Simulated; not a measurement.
**Sb3Au: from a trial structure to a relaxed crystal**

Theory: DFT PBE, scalar-relativistic, plane waves, PAW. Cutoff 420 eV, Γ-centred k mesh, Gaussian smearing, no spin polarisation in the final step.

The start puts Sb3Au on the Na3As structure type (P6_3/mmc, No. 194), with Au in place of As, Sb in place of Na, at a guessed volume.

```yaml
crystal:
  lattice:
    - [5.40390, 0.00000, 0.00000]
    - [-2.70195, 4.67992, 0.00000]
    - [0.00000, 0.00000, 9.44076]
  atoms:
    - { symbol: Sb, position: [0.00000, 0.00000, 0.25000] }
    - { symbol: Sb, position: [0.00000, 0.00000, 0.75000] }
    - { symbol: Sb, position: [0.33333, 0.66667, 0.58330] }
    - { symbol: Sb, position: [0.66667, 0.33333, 0.08330] }
    - { symbol: Sb, position: [0.33333, 0.66667, 0.91670] }
    - { symbol: Sb, position: [0.66667, 0.33333, 0.41670] }
    - { symbol: Au, position: [0.33333, 0.66667, 0.25000] }
    - { symbol: Au, position: [0.66667, 0.33333, 0.75000] }
```

Cell and atoms relax at zero pressure; the relaxation can't lower the symmetry of the start. After a coarse first stage the cell is made exact in the group found at 0.06 Å.

Energies over the elements count from the elements' standard structures at the same level, with no empirical corrections.

**Question.** What does it relax into?

**Answer.** It keeps P6_3/mmc (No. 194). The result has the Na3As structure. Conventional cell: a = 5.132 Å, c = 9.279 Å. Around Sb on Wyckoff site b (2 atoms of the primitive cell) lie 3 Au at 2.96 Å and 6 Sb at 3.41 Å; around Sb on Wyckoff site f (4 atoms of the primitive cell) lie 1 Au at 2.95 Å, 7 Sb at 3.22–3.41 Å and 3 Au at 3.41 Å; Au is coordinated by 5 Sb at 2.95–2.96 Å and 6 Sb at 3.41 Å.

```xyz
8
Lattice="5.1315 0.0000 0.0000 -2.5658 4.4440 0.0000 0.0000 0.0000 9.2793" Properties=species:S:1:pos:R:3 pbc="T T T"
Sb    0.0000    0.0000    2.3198
Sb    0.0000    0.0000    6.9594
Sb    0.0000    2.9627    5.2726
Sb    2.5658    1.4813    0.6330
Sb    0.0000    2.9627    8.6462
Sb    2.5658    1.4813    4.0066
Au    0.0000    2.9627    2.3198
Au    2.5658    1.4813    6.9594
```

**Question.** What are its volume, energy, density and gap?

**Answer.** The volume per atom is 26.45 Å³. The density is 8.82 g/cm³. The energy over the elements is 0.26 eV/atom and the gap on the 12×12×4 mesh is 0 eV (a metal).

The final run used a 12×12×4 mesh on its 8-atom cell and 0.10 eV smearing. The k mesh leaves about 4 meV/atom of noise in metals. Spin–orbit coupling is left out. A structure relaxed within its symmetry needn't be a true minimum.

Cost: 3 runs of about 6.8 core-minutes in all, on Intel Xeon Platinum 8259CL (Skylake/Cascade Lake) (shared hosts).